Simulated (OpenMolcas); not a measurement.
**doublet [AlH3]+: levels of theory compared**

Aim: a comparison of 3 runs (ROHF/pcseg-0, U-r2SCAN/pcseg-0, ROMP2/pcseg-0) of doublet [AlH3]+. 

Program for the calculation: OpenMolcas 26.06.

## 1. The molecule

[AlH3]+: 4 atoms, total charge +1, spin state doublet. SMILES of the parent species: `[AlH3]`. The coordinates come from a PBE0-D4/def2-TZVP relaxation. That shape belongs to the parent species and isn't relaxed for this state.

Bond lengths: Al1–H2 1.586 Å, Al1–H3 1.586 Å, Al1–H4 1.586 Å. Angles: H2–Al1–H3 120.0°, H2–Al1–H4 120.0°, H3–Al1–H4 120.0°.

## 2. A single-point energy at ROHF/pcseg-0 (run 1)

The input, step1.input:

```
* AlH3 Hartree-Fock

&GATEWAY
 BasLib=$CurrDir
 Coord
 4
 angstrom
 Al       0.013700      -0.014800      -0.005100
 H        0.633200       0.670900       1.283600
 H       -1.340800      -0.832000       0.105100
 H        0.749400       0.115700      -1.403900
 Basis=pcseg-0
 Group=NoSym

&SEWARD

&SCF
 UHF
 Charge=1
 Spin=2
 Scramble=0.25
 PrOrbitals=1 1

&RASSCF
 FileOrb=$Project.UnaOrb
 Spin=2
 Nactel=1 0 0
 Inactive=7
 Ras2=1
 OutOrbitals=Canonical
 OrbListing=Nothing
```

The basis set pcseg-0 is read from a file made from the Basis Set Exchange's data (not shown).

Launch:

```bash
$ export MOLCAS_MEM=1860
$ pymolcas step1.input > step1.log
```

Log:

```text
--- Start Module: gateway ---
[...]
--- Stop Module: gateway /rc=_RC_ALL_IS_WELL_ ---
[...]
      Basis functions           19
[...]
--- Start Module: scf ---
[...]
       Convergence after  36 Iterations
[...]
::    Total SCF energy                               -242.8976234406
[...]
      Total spin, S                                     0.5143176180
[...]
--- Stop Module: scf /rc=_RC_ALL_IS_WELL_ ---
[...]
--- Start Module: rasscf ---
[...]
      Number of active orbitals                  1
[...]
      Spin quantum number                      0.5
[...]
      Active orbitals                            1
[...]
      Number of CSFs                             1
[...]
      Number of root(s) required                 1
[...]
      Convergence after 12 iterations
[...]
      printout of CI-coefficients larger than  0.05 for root  1
      energy=    -242.893649
      conf/sym  1     Coeff  Weight
             1  u   1.00000 1.00000
      Natural orbitals and occupation numbers for root  1
      sym 1:   1.000000
      ************************************************************************************************************************
      *                                                    Final results                                                     *
[...]
::    RASSCF root number  1 Total energy:   -242.89364873
[...]
      Total electronic charge=   15.000000
      Total            charge=    1.000000
[...]
      Dipole Moment (debye):
      Origin of the operator (angstrom)=    0.0137   -0.0148   -0.0051
                   X=  1.0743E+00               Y=  1.1919E+00               Z=  2.2369E+00           Total=  2.7529E+00
      Center of Charge (angstrom)
[...]
--- Stop Module: rasscf /rc=_RC_ALL_IS_WELL_ ---
[...]
```

It took 2.9 s on 1 thread of Arm Neoverse V1, shared host; peak memory 0.37 GiB.

## 3. The energy at U-r2SCAN/pcseg-0 (run 2)

The input, job.input:

```
* AlH3 Kohn-Sham DFT
&GATEWAY
BasLib = $CurrDir
Coord
4
angstrom
Al       0.013700      -0.014800      -0.005100
H        0.633200       0.670900       1.283600
H       -1.340800      -0.832000       0.105100
H        0.749400       0.115700      -1.403900
Basis = pcseg-0
Group = NoSym
&SEWARD
GridInput
Grid=UltraFine
End of Grid
&SCF
UHF
Charge = 1
Spin = 2
KSDFT = 2
1.0 MGGA_X_R2SCAN
1.0 MGGA_C_R2SCAN
Thresholds = 1e-10 1e-07 1e-07 1e-05
PrOrbitals = 1 1
```

The basis set pcseg-0 is read from a file made from the Basis Set Exchange's data (not shown).

Launch:

```bash
$ export MOLCAS_MEM=1860
$ pymolcas job.input > job.log
```

Log:

```text
--- Start Module: gateway ---
[...]
--- Stop Module: gateway /rc=_RC_ALL_IS_WELL_ ---
--- Start Module: seward ---
[...]
      Basis functions           19
--- Stop Module: seward /rc=_RC_ALL_IS_WELL_ ---
--- Start Module: scf ---
[...]
       Convergence after  37 Iterations
[...]
::    Total KS-DFT energy                            -243.4392167601
[...]
      Total spin, S                                     0.5067850292
[...]
      Total electronic charge=   15.000000
      Total            charge=    1.000000
[...]
      Dipole Moment (debye):
      Origin of the operator (angstrom)=    0.0137   -0.0148   -0.0051
                   X=  5.1642E-01               Y=  5.7261E-01               Z=  1.0713E+00           Total=  1.3200E+00
      Center of Charge (angstrom)
[...]
--- Stop Module: scf /rc=_RC_ALL_IS_WELL_ ---
[...]
```

Wall time 18 s (1 thread of Arm Neoverse V1, shared host); peak memory 0.37 GiB.

## 4. The energy at ROMP2/pcseg-0 (run 3)

The input, job.inp:

```
&GATEWAY
BasLib=$CurrDir
Coord
4
angstrom
Al       0.013700      -0.014800      -0.005100
H        0.633200       0.670900       1.283600
H       -1.340800      -0.832000       0.105100
H        0.749400       0.115700      -1.403900
Basis=pcseg-0
Group=NoSym
&SEWARD
&SCF
UHF
Charge=1
Spin=2
Thresholds=1e-10 1e-07 1e-07 1e-05
PrOrbitals=1 1
&RASSCF
FileOrb=$Project.UnaOrb
Spin=2
Nactel=1 0 0
Inactive=7
Ras2=1
OutOrbitals=Canonical
OrbListing=Nothing
&CASPT2
IPEA=0.0
Frozen=5
```

The basis set pcseg-0 is read from a file made from the Basis Set Exchange's data (not shown).

Launch:

```bash
$ export MOLCAS_MEM=1860
$ pymolcas job.inp > job.log
```

Log:

```text
--- Start Module: gateway ---
[...]
--- Stop Module: gateway /rc=_RC_ALL_IS_WELL_ ---
[...]
      Basis functions           19
[...]
       Convergence after  30 Iterations
[...]
::    Total SCF energy                               -242.8976358670
[...]
      Total spin, S                                     0.5143116133
[...]
--- Start Module: rasscf ---
[...]
      Number of active orbitals                  1
[...]
      Spin quantum number                      0.5
[...]
      Active orbitals                            1
[...]
      Number of CSFs                             1
[...]
      Number of root(s) required                 1
[...]
      Convergence after 12 iterations
[...]
      printout of CI-coefficients larger than  0.05 for root  1
      energy=    -242.893663
      conf/sym  1     Coeff  Weight
             1  u   1.00000 1.00000
      Natural orbitals and occupation numbers for root  1
      sym 1:   1.000000
      ************************************************************************************************************************
      *                                                    Final results                                                     *
[...]
::    RASSCF root number  1 Total energy:   -242.89366251
[...]
      Total electronic charge=   15.000000
      Total            charge=    1.000000
[...]
      Dipole Moment (debye):
      Origin of the operator (angstrom)=    0.0137   -0.0148   -0.0051
                   X=  1.2762E+00               Y=  2.2818E-01               Z= -2.4285E+00           Total=  2.7528E+00
      Center of Charge (angstrom)
[...]
--- Stop Module: rasscf /rc=_RC_ALL_IS_WELL_ ---
--- Start Module: caspt2 ---
[...]
 ###    WARNING: User changed nr of frozen orbitals.                         ###
 ###############################################################################
[...]
      E2 (Variational):          -0.0405137843
      Total energy:            -242.9341762947
[...]
      Reference weight:           0.97128
[...]
::    CASPT2 Root  1     Total energy:   -242.93417629
[...]
--- Stop Module: caspt2 /rc=_RC_ALL_IS_WELL_ ---
[...]
```

It took 2.9 s on 1 thread of Arm Neoverse V1, shared host; peak memory 0.37 GiB.

## 5. The series

| run | level | scramble | integration grid | SCF convergence threshold | energy (Eh) | wall time |
| --- | --- | --- | --- | --- | --- | --- |
| 1 | ROHF/pcseg-0 | 0.25 | – | – | -242.893649 | 2.9 s |
| 2 | U-r2SCAN/pcseg-0 | – | UltraFine | 1e-10 | -243.439217 | 18 s |
| 3 | ROMP2/pcseg-0 | – | – | 1e-10 | -242.934176 | 2.9 s |

## 6. What came out

| quantity | value |
| --- | --- |
| run 3: total energy | -242.93418 Eh |

All runs together took 24 s, the longest 18 s.
